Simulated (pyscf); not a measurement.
**Four-centre exchange: F–BH–F + SiH₄ → F–B(F)–SiH₃ + H₂**

Gas phase, singlet surface, charge 0. Bonds broken: B2–H4, Si5–H6. Bonds formed: B2–Si5, H4–H6. Structures and frequencies: ωB97X-D3(BJ)/def2-SVP in PySCF.

Transition state (Å):

```xyz
9

F      0.4533     0.9800    -1.1911
B      0.5891     0.4663     0.0655
F      1.3469     1.1332     0.9833
H      1.1289    -0.7814    -0.0689
Si    -1.4137     0.3235     0.8935
H      0.1631    -0.7083     0.3224
H     -2.3969    -0.3865     0.0270
H     -1.4774    -0.2124     2.2827
H     -1.6803     1.7883     0.8880
```

One imaginary mode, 1247i cm⁻¹; descent along it reached the two sides named.

| bond | change | reactant side (Å) | saddle | product side |
|---|---|---|---|---|
| B2–H4 | breaks | 1.202 | 1.366 | 3.1 |
| Si5–H6 | breaks | 1.492 | 1.969 | 3.3 |
| B2–Si5 | forms | 3.7 | 2.172 | 2.033 |
| H4–H6 | forms | 2.9 | 1.045 | 0.760 |

Electronic energies relative to the separated reactants (kcal/mol):

```csv
level,barrier,reaction energy,reverse barrier
ωB97X-D3(BJ)/def2-TZVP,48.3,+9.5,38.8
PBE/def2-TZVP,39.3,+8.6,30.7
r²SCAN/def2-TZVP,42.7,+9.6,33.0
B3LYP-D3(BJ)/def2-TZVP,48.3,+11.0,37.3
PBE0-D3(BJ)/def2-TZVP,42.3,+9.7,32.6
M06-2X/def2-TZVP,50.4,+10.8,39.6
ωB97M-D3(BJ)/def2-TZVP,49.8,+11.8,38.0
HF/def2-TZVP,73.0,+17.6,55.4
```

With ωB97M-D3(BJ)/def2-TZVP energies and thermal terms (ideal gas, 1 atm, RRHO with modes under 100 cm⁻¹ raised to 100, one conformer, R ln 2 for chiral ones without a mode under 150 cm⁻¹), in kcal/mol:

```
T (K)   ΔH‡   ΔG‡     ΔH     ΔG
-----  ----  ----  -----  -----
298    49.8  59.3   +9.6  +10.2
600    50.3  68.7  +11.3  +10.1
900    50.9  77.8  +12.3   +9.3
1200   51.6  86.7  +13.0   +8.2
```

The optimised F–B(F)–SiH₃ keeps one small imaginary mode (18i cm⁻¹), so the reaction's ΔG is approximate. At the saddle there is also a short B–H contact that neither side keeps. The same reactants have a lower saddle that only swaps a hydrogen between B and Si and gives back F–BH–F + SiH₄ (barrier +26.4 kcal/mol at ωB97M-D3(BJ)/def2-TZVP, against +49.8 kcal/mol here). One saddle was located; it need not be the lowest between these sides.
